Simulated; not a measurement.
Input for the program: R-CCSD(T)/aug-cc-pVDZ on CH3F (SMILES CF) with ghost functions.

Input:
```yaml
crystal:
  periodic: [false, false, false]
  atoms:
    - {symbol: C, position_ang: [0.21351775, -0.16382201, 0.47183912]}
    - {symbol: F, position_ang: [0.64902935, -1.24725251, 1.26612368]}
    - {symbol: H, position_ang: [-0.54645090, -0.54101360, -0.21009106]}
    - {symbol: H, position_ang: [-0.19081087, 0.59437511, 1.13834234]}
    - {symbol: H, position_ang: [1.07625775, 0.20849371, -0.07768059]}
basis:
  gaussian:
    orbitals: aug-cc-pVDZ
    ghost_atoms:
      - {symbol: O, position_ang: [-0.52003409, 0.95621562, 3.50572743]}
      - {symbol: C, position_ang: [-0.18363746, 0.12836794, 4.31077968]}
      - {symbol: O, position_ang: [0.38119624, -1.04484341, 4.03298623]}
      - {symbol: H, position_ang: [-0.30378515, 0.24161203, 5.39620587]}
      - {symbol: H, position_ang: [0.48230264, -1.13325849, 3.06153890]}
magnetization: {spin_polarized: false}
correlation: {method: ccsd_t, electrons: outside_noble_gas}
scf: {lower_state_search: off}
```

Program output:

```
WARN dft: RAYON_NUM_THREADS=1 ignored (pool sized by the plan → 1); use --threads N
Functional definition: HF
these checks for a lower state are left out or cut short: stability, starts, cluster_reference, orbital_swaps, neighbouring_geometries, increment
integrals: 0.42 GiB planned
1250 factors; integrals over basis functions are off by at most 1.5e-3 eV
mean field: 0.35 GiB planned
mean field evaluation 1: about -3782.9831 eV, gradient 2.1e1 eV
mean field evaluation 2: about -3782.9835 eV, gradient 2.1e1 eV
mean field evaluation 4: about -3783.9249 eV, gradient 2.4e0 eV
mean field evaluation 8: about -3783.9391 eV, gradient 9.3e-2 eV
mean field -3783.93911941 eV, -139.0571977924 hartree, gradient 1.5e-6 eV, S^2 0.000000; 0 other end points of the search recorded, 0 dependent functions left out
2 core orbitals not correlated
reference -3783.93911941 eV, -139.0571977924 hartree; 7, 7 occupied and 151, 151 virtual orbitals, 1250 factors
second order -9.82040275 eV of doubles, -0.00000000 eV of singles
coupled cluster: 1.29 GiB planned
cycle   1  -10.07361137 eV  change   -2.5e-1 eV  update   7.2e-2
cycle   2  -10.31223472 eV  change   -2.4e-1 eV  update   2.0e-2
cycle   3  -10.37742169 eV  change   -6.5e-2 eV  update   9.7e-3
cycle   4  -10.37508694 eV  change    2.3e-3 eV  update   1.7e-3
cycle   5  -10.37455825 eV  change    5.3e-4 eV  update   6.3e-4
cycle   6  -10.37484729 eV  change   -2.9e-4 eV  update   1.7e-4
cycle   7  -10.37485589 eV  change   -8.6e-6 eV  update   5.4e-5
cycle   8  -10.37483433 eV  change    2.2e-5 eV  update   1.7e-5
cycle   9  -10.37483536 eV  change   -1.0e-6 eV  update   5.7e-6
perturbative correction -0.25829455 eV, -0.0094921497 hartree
Total energy: -3794.57224933 eV, -139.4479581093 hartree
Checks for a lower state left out: stability, starts, cluster_reference, orbital_swaps, neighbouring_geometries, increment
```

The calculation finished and met its thresholds.

Cost: very roughly 24 core-seconds.
